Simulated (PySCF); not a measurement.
All values below come from ωB97X-D3(BJ)/def2-TZVP // B3LYP-D3(BJ)/def2-TZVP (PySCF). Gas-phase values, no solvent. Delta-SCF ions had no search for a lower state. 

Reference species (SMILES): `FC(F)F` (neutral, multiplicity 1).

```yaml
vertical ionisation energy (Delta-SCF): 14.63 eV
dipole_moment: 1.61 D
```

Changed species: `C(F)([SeH])(F)F` (X = selanyl; the reference has X = H).

Question: Give the shifts of the vertical ionisation energy (Delta-SCF) and dipole moment.

Answer: the vertical ionisation energy (Delta-SCF) drops by 4.32 eV, to 10.31 eV; the dipole moment decreases by 0.14 D, to 1.47 D.
